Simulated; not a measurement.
Program: an electronic-structure code.

Input:

```yaml
crystal:
  periodic: [false, false, false]
  atoms:
    - { symbol: C, position_ang: [-1.584949, -1.257581, 0.140012] }
    - { symbol: C, position_ang: [-0.341066, -1.021436, -0.237299] }
    - { symbol: O, position_ang: [0.293927, -1.894974, -1.09119] }
    - { symbol: C, position_ang: [0.551076, 0.12135, 0.206884] }
    - { symbol: C, position_ang: [-0.170365, 1.225549, 0.978194] }
    - { symbol: "N", position_ang: [1.267552, 0.605696, -0.979227] }
    - { symbol: H, position_ang: [-2.101676, -2.117576, -0.233046] }
    - { symbol: H, position_ang: [-2.103396, -0.622821, 0.826166] }
    - { symbol: H, position_ang: [1.027788, -1.467201, -1.528349] }
    - { symbol: H, position_ang: [1.309959, -0.312572, 0.852175] }
    - { symbol: H, position_ang: [0.535321, 2.001011, 1.252024] }
    - { symbol: H, position_ang: [-0.619129, 0.848153, 1.888207] }
    - { symbol: H, position_ang: [-0.951141, 1.673692, 0.374196] }
    - { symbol: H, position_ang: [2.150721, 1.030836, -0.801573] }
    - { symbol: H, position_ang: [0.713478, 1.137074, -1.617974] }
basis:
  gaussian: { orbitals: "6-31G" }
hamiltonian:
  xc: hf
md:
  timestep: 0.5
  n_steps: 25
  ensemble: nve
  temperature: 1000.0
  initial_velocities: maxwell_boltzmann
  seed: 785824
  dt: 0.5
scf:
  lower_state_search: "off"
```

Launched with:

```bash
$ dft run input.yaml --threads 1 --pin off --max-ram 2048MiB --backend cpu --events-out ev --progress --plain --runs-dir out
```

**Question.** What happens when this is run?

**Answer.** The program refused the input.

```
Error: YAML parse error: error: line 30 column 3: unknown field `dt`, expected one of timestep, n_steps, ensemble, temperature, temperature_schedule, friction, pressure, stress_2d, fix_cell, beads, quantum_up_to, nose_hoover, initial_velocities, initial_site_velocities, seed, constraints, density_extrapolation, masses
  --> <input>:30:3
   |
28 |   initial_velocities: maxwell_boltzmann
29 |   seed: 785824
30 |   dt: 0.5
   |   ^ unknown field `dt`, expected one of timestep, n_steps, ensemble, temperature, temperature_schedule, friction, pressure, stress_2d, fix_cell, beads, quantum_up_to, nose_hoover, initial_velocities, initial_site_velocities, seed, constraints, density_extrapolation, masses
31 | scf:
32 |   lower_state_search: "off"
```

Cost: the run behind this (15 atoms in its input) lasted 0.03 s of wall time on one thread of Arm Neoverse V1. The host was shared with other jobs. The program was a development build.
